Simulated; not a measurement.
Ideal-gas functions of `OC1=CCO1` at 800 K and 1 bar, from a frequency run at PBE0-D4/def2-TZVP.

Molar mass 72.06 g/mol, point group Cs (symmetry number 1), electronic degeneracy 1, moments of inertia 37.153, 97.699, 131.579 u Å². Harmonic wavenumbers (cm⁻¹, unscaled): 243, 283, 444, 612, 688, 739, 917, 952, 1019, 1080, 1117, 1143, 1240, 1264, 1418, 1502, 1779, 3076, 3134, 3328, 3836.

Use S(trans) = R[1.5 ln M + 2.5 ln T − 1.1517]; rotational temperatures θ = 24.2544 K / I; S(rot) = R[ln(√π/σ · √(T³/θAθBθC)) + 1.5]; for each mode x = 1.438777 ν̃/T, S = R[x/(eˣ − 1) − ln(1 − e⁻ˣ)] and H = RT x/(eˣ − 1); 1 cm⁻¹ = 0.0119627 kJ/mol; R = 8.31446 J/(mol·K).

**Question.** By hand: the entropy, in J/(mol·K).

**Answer.** Translation 182.7. Rotation: θ = 0.6528, 0.2483, 0.1843 K, giving 115.2. Vibration, mode by mode: 15.26, 14.02, 10.40, 7.92, 7.05, 6.54, 5.04, 4.79, 4.35, 3.99, 3.79, 3.65, 3.18, 3.07, 2.47, 2.19, 1.48, 0.22, 0.20, 0.15, 0.07, in all 99.8. Electronic 0.0. Sum 397.7 J/(mol·K).

**Question.** By hand: H − E and G − E in kJ/mol, counted from the electronic energy.

**Answer.** Zero-point energy ½ × 29814 × 0.0119627 = 178.3; thermal vibration 46.2; translation, rotation and pV give 4 RT = 26.6. H − E = 251.1 kJ/mol, and G − E = 251.1 − 800 × 397.7/1000 = -67.1 kJ/mol.

Vibration gives 25 % of the entropy. The sum counts one conformer and one mirror image; others add a mixing term.

Wall times of runs on this molecule (9 atoms): PBE0-D4/def2-TZVP relaxation, 32 s; PBE0-D4/def2-TZVP vibrational analysis, 3.8 min. They ran on 2 threads of Intel Xeon Platinum 8259CL. The hosts were shared, and the program was a development build.
